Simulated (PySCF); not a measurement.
Gas-phase reaction: HF + 2 CHF₃ ⇌ CH₂CHF + 6 F

Method: PySCF energies plus ideal-gas RRHO corrections (1 bar). † marks an energy on the PBE0/def2-TZVP geometry and frequencies; other levels use their own. MP2 and CCSD(T) freeze the core. Open shells (unrestricted): F (multiplicity 2); the rest are closed-shell singlets. Spin-orbit splitting is ignored; it lowers the true energy and changes the entropy of F. MP2 isn't extrapolated to the basis-set limit. CCSD(T) isn't extrapolated to the basis-set limit.

```
level               ΔH°(298 K), kJ
------------------  --------------
BLYP/def2-TZVP†               1996
CCSD(T)/def2-SVP†             1868
M06-2X/def2-TZVP†              [?]
MP2/def2-TZVPP†                [?]
PBE/def2-SVP                  2162
PBE/def2-TZVP†                 [?]
r2SCAN/def2-TZVP†             2001
LDA/def2-TZVP†                2548
ωB97M-V/def2-TZVP†             [?]
```

Question: Complete the blanks.

Answer: 
- M06-2X/def2-TZVP†, ΔH°(298 K), kJ: 2008
- MP2/def2-TZVPP†, ΔH°(298 K), kJ: 2097
- PBE/def2-TZVP†, ΔH°(298 K), kJ: 2098
- ωB97M-V/def2-TZVP†, ΔH°(298 K), kJ: 1998
